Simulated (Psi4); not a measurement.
# C2HClF (SMILES [H]/[C]=C(\F)Cl): UHF/aug-cc-pVQZ (density fitting, sweep point 3)

Aim: the vertical electron affinity of C2HClF at UHF/aug-cc-pVQZ (density fitting, sweep point 3), from 2 runs. 

Program for the calculation: Psi4 1.11.

## 1. The structure to begin with

C2HClF: 5 atoms, total charge 0, spin state doublet. As SMILES, `[H]/[C]=C(\F)Cl`. Geometry: relaxed at GFN2-xTB.

Bond lengths: C1–C2 1.280 Å, C2–F3 1.352 Å, C2–Cl4 1.746 Å, C1–H5 1.055 Å. Angles: C1–C2–F3 127.0°, C1–C2–Cl4 123.0°, F3–C2–Cl4 110.1°, C2–C1–H5 156.5°.

## 2. The energy at UHF/aug-cc-pVQZ (density fitting, sweep point 3)

File c2hclf.dat:

```
memory 1600 mb

molecule {
  0 2
  C      0.751550     0.212510     0.500250
  C     -0.283090    -0.090670    -0.190290
  F     -1.269540     0.744780    -0.586760
  Cl    -0.603770    -1.709150    -0.760330
  H      1.404850     0.842530     1.037140
  symmetry c1
}

set {
  reference uhf
  puream true
  scf_type df
  maxiter 150
}

e, wfn = energy('hf/aug-cc-pVQZ', return_wfn=True)
```

Command:

```console
$ psi4 -n 1 c2hclf.dat c2hclf.out
```

c2hclf.out (excerpt; [...] marks lines left out):

```text
[...]
  Running in c1 symmetry.
[...]
  Nuclear repulsion =  139.407243681931760
[...]
  Multiplicity = 2
[...]
  Nalpha       = 20
  Nbeta        = 19
[...]
    Number of basis functions: 370
[...]
   @DF-UHF iter   1:  -635.14936861291437   -6.09742e-01   1.06014e-03 ADIIS/DIIS
[...]
   @DF-UHF iter  13:  -635.24777295989600   -6.60995e-07   7.08270e-07 DIIS
[...]
   @S^2 Observed:                9.066070593E-01
[...]
    Orbital Energies [Eh]
    ---------------------
    Alpha Occupied:
       1A   -104.862532     2A    -26.334437     3A    -11.391425
       4A    -11.286261     5A    -10.587533     6A     -8.056241
       7A     -8.052850     8A     -8.051866     9A     -1.651708
      10A     -1.174137    11A     -1.065495    12A     -0.838309
      13A     -0.748608    14A     -0.730184    15A     -0.709493
      16A     -0.596713    17A     -0.516267    18A     -0.495620
      19A     -0.440307    20A     -0.423001
    Alpha Virtual:
      21A      0.023926    22A      0.053119    23A      0.058440
      24A      0.071826    25A      0.079633    26A      0.092230
[...]
  @DF-UHF Final Energy:  -635.24777295989600
   => Energetics <=
    Nuclear Repulsion Energy =            139.4072436819317602
    One-Electron Energy =               -1153.9090092681476563
    Two-Electron Energy =                 379.2539926263199845
    Total Energy =                       -635.2477729598958831
  UHF NO Occupations:
  HONO-2 :   18  A 1.9948676
  HONO-1 :   19  A 1.9277293
[...]
 Multipole Moments:
 ------------------------------------------------------------------------------------
     Multipole            Electronic (a.u.)      Nuclear  (a.u.)        Total (a.u.)
 ------------------------------------------------------------------------------------
 L = 1.  Multiply by 2.5417464519 to convert [e a0] to [Debye]
 Dipole X            :         -2.0163940            2.6217606            0.6053666
 Dipole Y            :         -0.9126362            1.1466603            0.2340241
 Dipole Z            :         -1.4204938            1.8372082            0.4167144
 Magnitude           :                                                    0.7712891
[...]
```

Wall time 14 s (1 thread of AMD EPYC 9R45 (Zen 5), shared host); peak memory 1.1 GiB.

## 3. The singlet anion, same level

File calc.inp:

```
memory 1.6 GB

molecule {
  -1 1
  C      0.751550     0.212510     0.500250
  C     -0.283090    -0.090670    -0.190290
  F     -1.269540     0.744780    -0.586760
  Cl    -0.603770    -1.709150    -0.760330
  H      1.404850     0.842530     1.037140
  units angstrom
  symmetry c1
}

set {
  basis    aug-cc-pVQZ
  puream   true
  scf_type df
}

e = energy("scf")
```

Command:

```console
$ psi4 -n 1 calc.inp calc.out
```

calc.out (excerpt; [...] marks lines left out):

```text
[...]
  Running in c1 symmetry.
[...]
  Nuclear repulsion =  139.407243681931760
[...]
  Multiplicity = 1
[...]
  Nalpha       = 20
  Nbeta        = 20
[...]
    Number of basis functions: 370
[...]
   @DF-RHF iter   1:  -635.05514791108737   -5.15521e-01   1.60390e-03 DIIS/ADIIS
[...]
   @DF-RHF iter   9:  -635.24081534971094   -2.64715e-07   3.88363e-07 DIIS
[...]
    Orbital Energies [Eh]
    ---------------------
    Doubly Occupied:
       1A   -104.644137     2A    -26.099577     3A    -11.136707
       4A    -10.962268     5A    -10.370412     6A     -7.837479
       7A     -7.836022     8A     -7.835864     9A     -1.422195
      10A     -0.943149    11A     -0.769209    12A     -0.589769
      13A     -0.499673    14A     -0.494210    15A     -0.469706
      16A     -0.358944    17A     -0.304280    18A     -0.276645
      19A     -0.138999    20A     -0.071011
[...]
  @DF-RHF Final Energy:  -635.24081534971094
   => Energetics <=
    Nuclear Repulsion Energy =            139.4072436819317602
    One-Electron Energy =               -1163.1756480231103978
    Two-Electron Energy =                 388.5275889914676668
    Total Energy =                       -635.2408153497110561
[...]
 Multipole Moments:
 ------------------------------------------------------------------------------------
     Multipole            Electronic (a.u.)      Nuclear  (a.u.)        Total (a.u.)
 ------------------------------------------------------------------------------------
 L = 1.  Multiply by 2.5417464519 to convert [e a0] to [Debye]
 Dipole X            :         -3.5608652            2.6217606           -0.9391046
 Dipole Y            :         -1.5058619            1.1466603           -0.3592016
 Dipole Z            :         -2.4844707            1.8372082           -0.6472625
 Magnitude           :                                                    1.1957809
[...]
```

Wall time 8.1 s (1 thread of AMD EPYC 9R45 (Zen 5), shared host); peak memory 1.1 GiB.

## 4. Outcome

Level: UHF/aug-cc-pVQZ (density fitting, sweep point 3).

| quantity | value |
| --- | --- |
| doublet C2HClF: total energy | -635.24777 Eh |
| doublet C2HClF: dipole moment | 1.96 D |
| doublet C2HClF: HOMO energy (highest over α and β) | -10.75 eV |
| doublet C2HClF: LUMO energy (lowest over α and β) | 0.65 eV |
| doublet C2HClF: ⟨S²⟩ | 0.907 |
| singlet anion: total energy | -635.24082 Eh |
| singlet anion: HOMO energy | -1.93 eV |
| singlet anion: LUMO energy | 3.57 eV |
| singlet anion: HOMO–LUMO gap (to an unbound level, set by the basis) | 5.51 eV |
| vertical electron affinity (to the singlet anion) | -0.189 eV |

**Reading.** Hartree–Fock misses the correlation that binds many anions. ⟨S²⟩ (doublet C2HClF) is 0.91 where a pure doublet has 0.75: the reference is spin-contaminated.
